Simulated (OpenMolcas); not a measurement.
# [NO2]+ (SMILES O=[N+]=O), step by step

We compute a single-point energy (UHF/STO-3G), then a single-point energy (CASSCF(2,2)/STO-3G), then the energy (CASPT2(2,2)/STO-3G), then a single-point energy (NEVPT2(2,2)/STO-3G), then the energy (MRCI(2,2)/STO-3G) of [NO2]+. 

The calculation is run with OpenMolcas 26.06.

### Step 1. Starting point

[NO2]+ has 3 atoms, charge +1, and is taken as a singlet. SMILES: `O=[N+]=O`. The O1–N2 distance was set to 1.909 Å, away from the relaxed value.

Bond lengths: N2–O3 1.091 Å. A long bond or contact: O1–N2 1.909 Å.

### Step 2. A single-point energy at UHF/STO-3G (run 1)

File step1.input:

```
&GATEWAY
BASLIB=$CurrDir
BASISSET
O.STO-3G....
O1 -0.985568 1.594550 -0.360491 angstrom
O3 0.563210 -0.911180 0.206000 angstrom
End of Basis
BASISSET
N.STO-3G....
N2 -0.000010 -0.000010 0.000000 angstrom
End of Basis
&SEWARD
&SCF
UHF
CHARGE=1
SCRAMBLE=0.25
PRORBITALS=1 1
```

The basis set STO-3G is read from a file made from the Basis Set Exchange's data (not shown).

The run is started by

```sh
$ export MOLCAS_MEM=1860
$ pymolcas step1.input > step1.log
```

Standard output:

```text
--- Start Module: gateway ---
[...]
--- Stop Module: gateway /rc=_RC_ALL_IS_WELL_ ---
--- Start Module: seward ---
[...]
      Basis functions           15
--- Stop Module: seward /rc=_RC_ALL_IS_WELL_ ---
--- Start Module: scf ---
[...]
       Convergence after  59 Iterations
[...]
::    Total SCF energy                               -200.9277630530
[...]
      Total spin, S                                     0.6135631286
[...]
      Total electronic charge=   22.000000
      Total            charge=    1.000000
[...]
      Dipole Moment (debye):
      Origin of the operator (angstrom)=   -0.1469    0.2377   -0.0537
                   X=  1.4115E+00               Y= -2.2837E+00               Z=  5.1620E-01           Total=  2.7339E+00
      Center of Charge (angstrom)
[...]
--- Stop Module: scf /rc=_RC_ALL_IS_WELL_ ---
[...]
```

It took 2.4 s on 1 thread of Arm Neoverse V2, shared host; peak memory 0.37 GiB.

### Step 3. The energy at CASSCF(2,2)/STO-3G (run 2)

File step2.input:

```
>>> EXPORT MOLCAS_PRINT=2
&gateway
baslib=$CurrDir
basisset
O.STO-3G....
O1 -0.985568 1.594550 -0.360491 angstrom
O3 0.563210 -0.911180 0.206000 angstrom
End of Basis
basisset
N.STO-3G....
N2 -0.000010 -0.000010 0.000000 angstrom
End of Basis
&seward
&rasscf
fileorb=$CurrDir/step1.UnaOrb
spin=1
nactel=2 0 0
inactive=10
ras2=2
orblisting=Nothing
```

The basis set STO-3G is read from a file made from the Basis Set Exchange's data (not shown).

The run is started by

```sh
$ export MOLCAS_MEM=1860
$ pymolcas step2.input > step2.log
```

Standard output:

```text
--- Start Module: gateway ---
[...]
--- Stop Module: gateway /rc=_RC_ALL_IS_WELL_ ---
--- Start Module: seward ---
[...]
      Basis functions           15
--- Stop Module: seward /rc=_RC_ALL_IS_WELL_ ---
--- Start Module: rasscf ---
[...]
      Number of active orbitals                  2
[...]
      Spin quantum number                      0.0
[...]
      Active orbitals                            2
[...]
      Number of CSFs                             3
[...]
      Number of root(s) required                 1
[...]
      Convergence after 11 iterations
[...]
      printout of CI-coefficients larger than  0.05 for root  1
      energy=    -200.886116
      conf/sym  11     Coeff  Weight
             1  20   0.86243 0.74378
             3  02  -0.50618 0.25622
      Natural orbitals and occupation numbers for root  1
      sym 1:   1.487560   0.512440
      ************************************************************************************************************************
      *                                                    Final results                                                     *
[...]
::    RASSCF root number  1 Total energy:   -200.88611591
[...]
      Total electronic charge=   22.000000
      Total            charge=    1.000000
[...]
      Dipole Moment (debye):
      Origin of the operator (angstrom)=   -0.1469    0.2377   -0.0537
                   X=  1.4005E+00               Y= -2.2659E+00               Z=  5.1225E-01           Total=  2.7125E+00
      Center of Charge (angstrom)
[...]
--- Stop Module: rasscf /rc=_RC_ALL_IS_WELL_ ---
[...]
```

Wall time 1.5 s (1 thread of Arm Neoverse V2, shared host); peak memory 0.37 GiB.

### Step 4. The energy at CASPT2(2,2)/STO-3G (run 3)

File step3.input:

```
* NO2 CASPT2

&gateway
  baslib=$CurrDir
  basisset
  O.STO-3G....
  O1 -0.985568 1.594550 -0.360491 angstrom
  O3 0.563210 -0.911180 0.206000 angstrom
  End of Basis
  basisset
  N.STO-3G....
  N2 -0.000010 -0.000010 0.000000 angstrom
  End of Basis

&seward

&rasscf
  fileorb=$CurrDir/step2.RasOrb
  spin=1
  nactel=2 0 0
  inactive=10
  ras2=2
  orblisting=Nothing

&caspt2
  imaginary=0.1
  frozen=3
```

The basis set STO-3G is read from a file made from the Basis Set Exchange's data (not shown).

The run is started by

```sh
$ export MOLCAS_MEM=1860
$ pymolcas step3.input > step3.log
```

Standard output:

```text
--- Start Module: gateway ---
[...]
--- Stop Module: gateway /rc=_RC_ALL_IS_WELL_ ---
[...]
      Basis functions           15
[...]
--- Start Module: rasscf ---
[...]
      Number of active orbitals                  2
[...]
      Spin quantum number                      0.0
[...]
      Active orbitals                            2
[...]
      Number of CSFs                             3
[...]
      Number of root(s) required                 1
[...]
      Convergence after  4 iterations
[...]
      printout of CI-coefficients larger than  0.05 for root  1
      energy=    -200.886116
      conf/sym  11     Coeff  Weight
             1  20   0.86243 0.74378
             3  02  -0.50618 0.25622
      Natural orbitals and occupation numbers for root  1
      sym 1:   1.487564   0.512436
      ************************************************************************************************************************
      *                                                    Final results                                                     *
[...]
::    RASSCF root number  1 Total energy:   -200.88611591
[...]
      Total electronic charge=   22.000000
      Total            charge=    1.000000
[...]
      Dipole Moment (debye):
      Origin of the operator (angstrom)=   -0.1469    0.2377   -0.0537
                   X=  1.4005E+00               Y= -2.2658E+00               Z=  5.1225E-01           Total=  2.7125E+00
      Center of Charge (angstrom)
[...]
--- Stop Module: rasscf /rc=_RC_ALL_IS_WELL_ ---
--- Start Module: caspt2 ---
[...]
 ###    WARNING: User changed nr of frozen orbitals.                         ###
 ###############################################################################
[...]
      E2 (Variational):          -0.1865991125
      Total energy:            -201.0727150191
[...]
      Reference weight:           0.90856
[...]
::    CASPT2 Root  1     Total energy:   -201.07271502
[...]
--- Stop Module: caspt2 /rc=_RC_ALL_IS_WELL_ ---
[...]
```

Wall time 1.5 s (1 thread of Arm Neoverse V2, shared host); peak memory 0.37 GiB.

### Step 5. A single-point energy at NEVPT2(2,2)/STO-3G (run 4)

File step4.inp:

```
* NO2 NEVPT2
&GATEWAY
BasLib = $CurrDir
BasisSet
O.STO-3G....
O1 -0.985568 1.594550 -0.360491 angstrom
O3 0.563210 -0.911180 0.206000 angstrom
End of Basis
BasisSet
N.STO-3G....
N2 -0.000010 -0.000010 0.000000 angstrom
End of Basis
&SEWARD
&RASSCF
FileOrb = $CurrDir/step2.RasOrb
Spin = 1
Nactel = 2 0 0
Inactive = 10
Ras2 = 2
OrbListing = Nothing
&CASPT2
SC-NEVPT2
Frozen = 3
```

The basis set STO-3G is read from a file made from the Basis Set Exchange's data (not shown).

The run is started by

```sh
$ export MOLCAS_MEM=1860
$ pymolcas step4.inp > step4.log
```

Standard output:

```text
--- Start Module: gateway ---
[...]
--- Stop Module: gateway /rc=_RC_ALL_IS_WELL_ ---
[...]
      Basis functions           15
[...]
--- Start Module: rasscf ---
[...]
      Number of active orbitals                  2
[...]
      Spin quantum number                      0.0
[...]
      Active orbitals                            2
[...]
      Number of CSFs                             3
[...]
      Number of root(s) required                 1
[...]
      Convergence after  4 iterations
[...]
      printout of CI-coefficients larger than  0.05 for root  1
      energy=    -200.886116
      conf/sym  11     Coeff  Weight
             1  20   0.86243 0.74378
             3  02  -0.50618 0.25622
      Natural orbitals and occupation numbers for root  1
      sym 1:   1.487564   0.512436
      ************************************************************************************************************************
      *                                                    Final results                                                     *
[...]
::    RASSCF root number  1 Total energy:   -200.88611591
[...]
      Total electronic charge=   22.000000
      Total            charge=    1.000000
[...]
      Dipole Moment (debye):
      Origin of the operator (angstrom)=   -0.1469    0.2377   -0.0537
                   X=  1.4005E+00               Y= -2.2658E+00               Z=  5.1225E-01           Total=  2.7125E+00
      Center of Charge (angstrom)
[...]
--- Stop Module: rasscf /rc=_RC_ALL_IS_WELL_ ---
--- Start Module: caspt2 ---
[...]
 ###    WARNING: User changed nr of frozen orbitals.                         ###
 ###############################################################################
[...]
      E2 (Variational):          -0.1832721998
[...]
      E2 (Variational):          -0.1832689862
      Total energy:            -201.0693848928
[...]
      Reference weight:           0.91382
[...]
::    SC-NEVPT2 Root  1     Total energy:   -201.06938489
[...]
--- Stop Module: caspt2 /rc=_RC_ALL_IS_WELL_ ---
[...]
```

It took 1.5 s on 1 thread of Arm Neoverse V2, shared host; peak memory 0.37 GiB.

### Step 6. The energy at MRCI(2,2)/STO-3G (run 5)

File step5.input:

```
&GATEWAY
BASLIB = $CurrDir
BASISSET
O.STO-3G....
O1 -0.985568 1.594550 -0.360491 angstrom
O3 0.563210 -0.911180 0.206000 angstrom
End of Basis
BASISSET
N.STO-3G....
N2 -0.000010 -0.000010 0.000000 angstrom
End of Basis
&SEWARD
&RASSCF
FILEORB = $CurrDir/step2.RasOrb
SPIN = 1
NACTEL = 2 0 0
INACTIVE = 10
RAS2 = 2
ORBLISTING = Nothing
&MOTRA
LUMORB
FROZEN = 3
&GUGA
ELECTRONS = 16
SPIN = 1
INACTIVE = 7
ACTIVE = 2
CIALL = 1
&MRCI
SDCI
```

The basis set STO-3G is read from a file made from the Basis Set Exchange's data (not shown).

The run is started by

```sh
$ export MOLCAS_MEM=1860
$ pymolcas step5.input > step5.log
```

Standard output:

```text
--- Start Module: gateway ---
[...]
--- Stop Module: gateway /rc=_RC_ALL_IS_WELL_ ---
[...]
      Basis functions           15
[...]
      Number of active orbitals                  2
[...]
      Spin quantum number                      0.0
[...]
      Active orbitals                            2
[...]
      Number of CSFs                             3
[...]
      Number of root(s) required                 1
[...]
      Convergence after  4 iterations
[...]
      printout of CI-coefficients larger than  0.05 for root  1
      energy=    -200.886116
      conf/sym  11     Coeff  Weight
             1  20   0.86243 0.74378
             3  02  -0.50618 0.25622
      Natural orbitals and occupation numbers for root  1
      sym 1:   1.487564   0.512436
      ************************************************************************************************************************
      *                                                    Final results                                                     *
[...]
::    RASSCF root number  1 Total energy:   -200.88611591
[...]
      Dipole Moment (debye):
      Origin of the operator (angstrom)=   -0.1469    0.2377   -0.0537
                   X=  1.4005E+00               Y= -2.2658E+00               Z=  5.1225E-01           Total=  2.7125E+00
      Center of Charge (angstrom)
[...]
      *** WARNING: Default frozen orbitals is overwritten by user input.
      *** Default values:   3
[...]
--- Start Module: guga ---
[...]
--- Stop Module: guga /rc=_RC_ALL_IS_WELL_ ---
--- Start Module: mrci ---
[...]
       (But an ACPF correction will be computed)
       USE THE DEFAULT ACPF G-VALUE GFAC=  0.12500000000000000
[...]
                      CI ENERGY:  -201.05866927
[...]
                ACPF CORRECTION:    -0.01718818
[...]
      Total electronic charge=   22.000000
      Total            charge=    1.000000
[...]
     ACPF CORRECTION:     -0.01718818
[...]
  CI State   1     Total energy:   -201.05866927     QDav:     -0.01992721     QACPF:     -0.01718818
[...]
--- Stop Module: mrci /rc=_RC_ALL_IS_WELL_ ---
[...]
```

Wall time 1.6 s (1 thread of Arm Neoverse V2, shared host); peak memory 0.37 GiB.

### Step 7. Summary of results

```
                               quantity          value
        run 1, UHF/STO-3G: total energy  -200.92776 Eh
         run 1, UHF/STO-3G: HOMO energy      -17.73 eV
         run 1, UHF/STO-3G: LUMO energy       -7.64 eV
       run 1, UHF/STO-3G: HOMO–LUMO gap       10.09 eV
                run 1, UHF/STO-3G: ⟨S²⟩          0.990
run 2, CASSCF(2,2)/STO-3G: total energy  -200.88612 Eh
run 3, CASPT2(2,2)/STO-3G: total energy  -201.07272 Eh
run 4, NEVPT2(2,2)/STO-3G: total energy  -201.06938 Eh
  run 5, MRCI(2,2)/STO-3G: total energy  -201.05867 Eh
```

⟨S²⟩ (run 1, UHF/STO-3G) is 0.99 where a pure singlet has 0.00: the reference is spin-contaminated. Mulliken charges (run 1, UHF/STO-3G) run from +0.09 on O1 to +0.60 on N2; they depend strongly on the basis. Mulliken charges (run 2, CASSCF(2,2)/STO-3G) run from +0.09 on O1 to +0.59 on N2; they depend strongly on the basis. Mulliken charges (run 3, CASPT2(2,2)/STO-3G) of the CASSCF density run from +0.09 on O1 to +0.59 on N2. Mulliken charges (run 5, MRCI(2,2)/STO-3G) of the CASSCF density run from +0.09 on O1 to +0.59 on N2; they depend strongly on the basis.
